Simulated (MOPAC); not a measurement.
# C5H8 (cyclopentene) at MNDOD, part 2 of 2

MOPAC 23.2.5. Earlier steps stand in the parts before.

## 3. The doublet cation: the energy at MNDOD

c5h8.mop reads:

```
MNDOD DISP CHARGE=1 1SCF UHF AUX(PRECISION=9) THREADS=1
C5H8 energy

C     -0.732690 +1     1.133849 +1     0.272595 +1
C     -0.668699 +1     0.148179 +1     1.192218 +1
C      0.170693 +1    -1.016972 +1     0.718890 +1
C      0.650693 +1    -0.606874 +1    -0.699139 +1
C      0.052786 +1     0.798724 +1    -0.975167 +1
H     -1.265842 +1     2.073438 +1     0.360660 +1
H     -1.140098 +1     0.136088 +1     2.168166 +1
H     -0.421842 +1    -1.956081 +1     0.693952 +1
H      1.026465 +1    -1.200567 +1     1.402697 +1
H      1.758719 +1    -0.585949 +1    -0.753812 +1
H      0.313375 +1    -1.339608 +1    -1.461022 +1
H     -0.600542 +1     0.795609 +1    -1.873389 +1
H      0.847784 +1     1.550909 +1    -1.164485 +1
```

Run with:

```sh
$ mopac c5h8.mop
```

c5h8.out:

```text
MOPAC v23.2.5
MNDOD CALCULATION RESULTS

 *  MNDOD      - The MNDOD Hamiltonian to be used
 *  UHF        - UNRESTRICTED HARTREE-FOCK CALCULATION
 *
 *
 *
 *                 CHARGE ON SYSTEM = +1
 *
 *
 *
 *  1SCF       - DO 1 SCF AND THEN STOP
 *  THREADS=1  - MULTI-THREADING NOT USED
 *  AUX        - OUTPUT AUXILIARY INFORMATION
 *  DISP       - PRINT DISPERSION AND HYDROGEN BOND ENERGIES
MNDOD DISP CHARGE=1 1SCF UHF AUX(PRECISION=9) THREADS=1
 C5H8 energy

   ATOM   CHEMICAL          X               Y               Z
  NUMBER   SYMBOL      (ANGSTROMS)     (ANGSTROMS)     (ANGSTROMS)

     1       C         -0.73269000  *   1.13384900  *   0.27259500  *
     2       C         -0.66869900  *   0.14817900  *   1.19221800  *
     3       C          0.17069300  *  -1.01697200  *   0.71889000  *
     4       C          0.65069300  *  -0.60687400  *  -0.69913900  *
     5       C          0.05278600  *   0.79872400  *  -0.97516700  *
     6       H         -1.26584200  *   2.07343800  *   0.36066000  *
     7       H         -1.14009800  *   0.13608800  *   2.16816600  *
     8       H         -0.42184200  *  -1.95608100  *   0.69395200  *
     9       H          1.02646500  *  -1.20056700  *   1.40269700  *
    10       H          1.75871900  *  -0.58594900  *  -0.75381200  *
    11       H          0.31337500  *  -1.33960800  *  -1.46102200  *
    12       H         -0.60054200  *   0.79560900  *  -1.87338900  *
    13       H          0.84778400  *   1.55090900  *  -1.16448500  *

          CARTESIAN COORDINATES

    NO.       ATOM           X           Y           Z

     1         C         -0.7327      1.1338      0.2726
     2         C         -0.6687      0.1482      1.1922
     3         C          0.1707     -1.0170      0.7189
     4         C          0.6507     -0.6069     -0.6991
     5         C          0.0528      0.7987     -0.9752
     6         H         -1.2658      2.0734      0.3607
     7         H         -1.1401      0.1361      2.1682
     8         H         -0.4218     -1.9561      0.6940
     9         H          1.0265     -1.2006      1.4027
    10         H          1.7587     -0.5859     -0.7538
    11         H          0.3134     -1.3396     -1.4610
    12         H         -0.6005      0.7956     -1.8734
    13         H          0.8478      1.5509     -1.1645

           Empirical Formula: C5 H8  =    13 atoms

      MOLECULAR POINT GROUP   :   C2v

          UHF CALCULATION, NO. OF ALPHA ELECTRONS =   14
                           NO. OF BETA  ELECTRONS =   13

 -------------------------------------------------------------------------------
 MNDOD DISP CHARGE=1 1SCF UHF AUX(PRECISION=9) THREADS=1
 C5H8 energy

     1SCF WAS SPECIFIED, SO BFGS WAS NOT USED
     SCF FIELD WAS ACHIEVED

                              MNDOD CALCULATION

          FINAL HEAT OF FORMATION =        213.62066 KCAL/MOL =     893.78886 KJ/MOL

          TOTAL ENERGY            =     -17148.53276 KCAL/MOL = ELECTRONIC ENERGY + CORE-CORE REPULSION
          ENERGY OF ATOMS         =      17362.15342 KCAL/MOL
                              SUM =        213.62066 KCAL/MOL
          DISPERSION ENERGY       =          0.00000 KCAL/MOL
                              SUM =        213.62066 KCAL/MOL = FINAL HEAT OF FORMATION

          TOTAL ENERGY            =       -743.61618 EV
          ELECTRONIC ENERGY       =      -2898.60506 EV
          CORE-CORE REPULSION     =       2154.98888 EV
          COSMO AREA              =        114.80 SQUARE ANGSTROMS
          COSMO VOLUME            =        102.06 CUBIC ANGSTROMS

          IONIZATION POTENTIAL    =         16.668155 EV
          ALPHA SOMO LUMO (EV)    =        -16.668 -6.798
          BETA  SOMO LUMO (EV)    =        -17.436 -8.819
          NO. OF ALPHA ELECTRONS  =         14
          NO. OF BETA  ELECTRONS  =         13
          MOLECULAR WEIGHT        =         68.1182         POINT GROUP:  C2v

          MOLECULAR DIMENSIONS (Angstroms)

            Atom       Atom       Distance
            H    10    H     7     4.17881
            H    12    H     9     4.08617
            H     8    H    13     3.03453

          SCF CALCULATIONS        =          1

          WALL-CLOCK TIME         =      0.016 SECONDS
          COMPUTATION TIME        =      0.016 SECONDS

   ATOM   CHEMICAL          X               Y               Z
  NUMBER   SYMBOL      (ANGSTROMS)     (ANGSTROMS)     (ANGSTROMS)

     1       C         -0.73269000  *   1.13384900  *   0.27259500  *
     2       C         -0.66869900  *   0.14817900  *   1.19221800  *
     3       C          0.17069300  *  -1.01697200  *   0.71889000  *
     4       C          0.65069300  *  -0.60687400  *  -0.69913900  *
     5       C          0.05278600  *   0.79872400  *  -0.97516700  *
     6       H         -1.26584200  *   2.07343800  *   0.36066000  *
     7       H         -1.14009800  *   0.13608800  *   2.16816600  *
     8       H         -0.42184200  *  -1.95608100  *   0.69395200  *
     9       H          1.02646500  *  -1.20056700  *   1.40269700  *
    10       H          1.75871900  *  -0.58594900  *  -0.75381200  *
    11       H          0.31337500  *  -1.33960800  *  -1.46102200  *
    12       H         -0.60054200  *   0.79560900  *  -1.87338900  *
    13       H          0.84778400  *   1.55090900  *  -1.16448500  *

                             CARTESIAN COORDINATES

   1    C       -0.732690000     1.133849000     0.272595000
   2    C       -0.668699000     0.148179000     1.192218000
   3    C        0.170693000    -1.016972000     0.718890000
   4    C        0.650693000    -0.606874000    -0.699139000
   5    C        0.052786000     0.798724000    -0.975167000
   6    H       -1.265842000     2.073438000     0.360660000
   7    H       -1.140098000     0.136088000     2.168166000
   8    H       -0.421842000    -1.956081000     0.693952000
   9    H        1.026465000    -1.200567000     1.402697000
  10    H        1.758719000    -0.585949000    -0.753812000
  11    H        0.313375000    -1.339608000    -1.461022000
  12    H       -0.600542000     0.795609000    -1.873389000
  13    H        0.847784000     1.550909000    -1.164485000

           Empirical Formula: C5 H8  =    13 atoms

      MOLECULAR POINT GROUP   :   C2v

          ALPHA EIGENVALUES
 -48.40461 -37.27779 -36.61913 -27.62132 -26.52172 -23.15665 -21.42219 -20.09366
 -19.36486 -19.09371 -18.36307 -18.17926 -17.99565 -16.66816  -6.79828  -2.81529
  -2.41646  -1.75263  -1.60641  -1.50485  -1.48663  -1.21854  -1.14564  -0.91226
  -0.26467   0.02552   0.34245   0.79329

           BETA EIGENVALUES
 -47.83348 -36.73641 -36.44055 -27.49831 -26.12353 -22.99046 -21.03238 -19.88871
 -19.11888 -18.99903 -18.30912 -17.97982 -17.43579  -8.81929  -5.10204  -2.70020
  -2.26546  -1.54381  -1.42718  -1.29712  -1.17624  -1.15562  -0.99937  -0.89493
  -0.24961   0.06899   0.37364   0.79515

              NET ATOMIC CHARGES AND DIPOLE CONTRIBUTIONS

  ATOM NO.   TYPE          CHARGE      No. of ELECS.   s-Pop       p-Pop
    1          C           0.177851        3.8221     1.26837     2.55378
    2          C           0.177850        3.8222     1.26837     2.55378
    3          C          -0.070262        4.0703     1.22844     2.84182
    4          C          -0.042342        4.0423     1.22967     2.81268
    5          C          -0.070265        4.0703     1.22844     2.84182
    6          H           0.136638        0.8634     0.86336
    7          H           0.136638        0.8634     0.86336
    8          H           0.105637        0.8944     0.89436
    9          H           0.105636        0.8944     0.89436
   10          H           0.065676        0.9343     0.93432
   11          H           0.065670        0.9343     0.93433
   12          H           0.105637        0.8944     0.89436
   13          H           0.105637        0.8944     0.89436
 DIPOLE           X         Y         Z       TOTAL
 POINT-CHG.    -1.488     1.374     1.577     2.567
 HYBRID        -0.209     0.193     0.222     0.361
 SUM           -1.698     1.568     1.798     2.928

          ATOMIC ORBITAL ELECTRON POPULATIONS

     Atom    s        px        py        pz
    1  C   1.26837   0.73141   0.90574   0.91664
    2  C   1.26837   0.73112   0.90153   0.92113
    3  C   1.22844   0.95149   0.92184   0.96849
    4  C   1.22967   0.98114   0.91417   0.91736
    5  C   1.22844   0.95543   0.97786   0.90854
    6  H   0.86336
    7  H   0.86336
    8  H   0.89436
    9  H   0.89436
   10  H   0.93432
   11  H   0.93433
   12  H   0.89436
   13  H   0.89436

                    (SZ)    =    0.500000
                    (S**2)  =    0.753548

          ATOMIC ORBITAL SPIN POPULATIONS

    Atom   Total    s     px     py     pz
         Atomic
    1  C  0.4908  0.021  0.300  0.089  0.081
    2  C  0.4908  0.021  0.300  0.089  0.081
    3  C -0.0325 -0.004 -0.007 -0.017 -0.005
    4  C  0.0043  0.000  0.001  0.002  0.002
    5  C -0.0325 -0.004 -0.006 -0.004 -0.019
    6  H -0.0238 -0.024
    7  H -0.0238 -0.024
    8  H  0.0314  0.031
    9  H  0.0314  0.031
   10  H  0.0005  0.001
   11  H  0.0005  0.001
   12  H  0.0314  0.031
   13  H  0.0314  0.031

 *                    *
 * JOB ENDED NORMALLY *
 *                    *

 TOTAL JOB TIME:             0.03 SECONDS

 == MOPAC DONE ==
```

It took 0.04 s on 1 thread of Arm Neoverse N1, shared host.

## 4. Summary of results

This closing draws on all 2 parts.

At MNDOD:

| quantity | value |
| --- | --- |
| run 2, MNDOD: heat of formation | -0.3 kcal/mol |
| run 2, MNDOD: lowest harmonic wavenumber | 155 cm⁻¹ |
| run 2, MNDOD: highest harmonic wavenumber | 3456 cm⁻¹ |
| run 2, MNDOD: zero-point energy | 323.6 kJ/mol |
| doublet cation: total energy | -27.32739 Eh |
| doublet cation: HOMO energy (over α and β) | -16.67 eV |
| doublet cation: LUMO energy (over α and β) | -8.82 eV |
| doublet cation: heat of formation | 213.6 kcal/mol |
| doublet cation: ⟨S²⟩ | 0.754 |
| vertical ionisation energy (to the doublet cation) | 9.278 eV |

**Reading.** Removing an electron at fixed nuclei costs 9.28 eV (895 kJ/mol). All 33 modes (run 2, MNDOD) are real, so the shape is a minimum at this level.
